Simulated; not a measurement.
Born–Oppenheimer molecular dynamics of BH₆N₂ (9 atoms, charge 0, multiplicity 2). It starts at the highest image of a converged band, a first-order saddle point between two minima.

Computed with UKS CAM-B3LYP/def2-SVP.

```
ensemble                      : NVE (velocity Verlet)
time step                     : 0.5 fs
steps asked                   : 200
starting velocities drawn for : 100 K
seed                          : 4946
```

First frame:

```xyz
9
Properties=species:S:1:pos:R:3
B 0.003 -0.011 -0.167
H 0.015 -0.435 1.443
N 1.253 0.083 -0.787
H 2.115 -0.095 -0.290
H 1.391 0.332 -1.761
N -1.262 0.205 -0.725
H -2.111 0.111 -0.185
H -1.423 0.468 -1.692
H 0.020 -0.657 2.293
```

(1) What does the run give?

(2) What happens to the structure?

(3) How do temperature and energy run in time?

Answers

(1) The run went to its last step.

- steps done: 200
- time covered: 100 fs
- mean temperature over the second half: 253 K
- spread of the potential energy over the second half: 1.9 meV per atom
- mean potential energy of the second half above the start: -15.4 meV per atom

The conserved energy stayed within 0.076 meV per atom of its start (net change 0.054 meV per atom), so the integration is sound. The kinetic energy rose, since the run started high on the potential surface and went downhill. It ends in pieces (BH4N2 + H2), so much of that is their flight and rotation, not heat. A run of 0.1 ps of so small a system gives no equilibrium averages.

(2) Between its relaxed ends the band would form H2–H9 and break B1–H2. These pairs go: H2–H9 0.88 → 0.76 Å, B1–H2 1.66 → 5.51 Å. In the last frame they stand as after the step (other bonds may differ from the relaxed reactants and products). It ends as BH4N2 + H2. Pairs count as bonded within 1.25 times the sum of covalent radii (0.12 Å more for H–H). Another seed would give other details.

(3) 
```
time (fs)  T (K)  potential energy less start (eV)  conserved less start (meV/atom)
        0    100                             0.000                             0.00
        8     67                             0.030                             0.03
       16     99                             0.002                             0.07
       24    161                            -0.054                             0.05
       32    228                            -0.116                             0.01
       40    276                            -0.159                             0.02
       48    279                            -0.162                             0.05
       56    268                            -0.152                             0.07
       64    252                            -0.137                             0.04
       72    239                            -0.126                             0.01
       80    240                            -0.127                             0.02
       88    244                            -0.130                             0.06
       96    254                            -0.139                             0.07
```

Run time: 3.5 min on 4 threads of Intel(R) Xeon(R) Platinum 8259CL CPU @ 2.50GHz (Skylake/Cascade Lake), with other jobs on the host, peak memory 0.2 GiB.
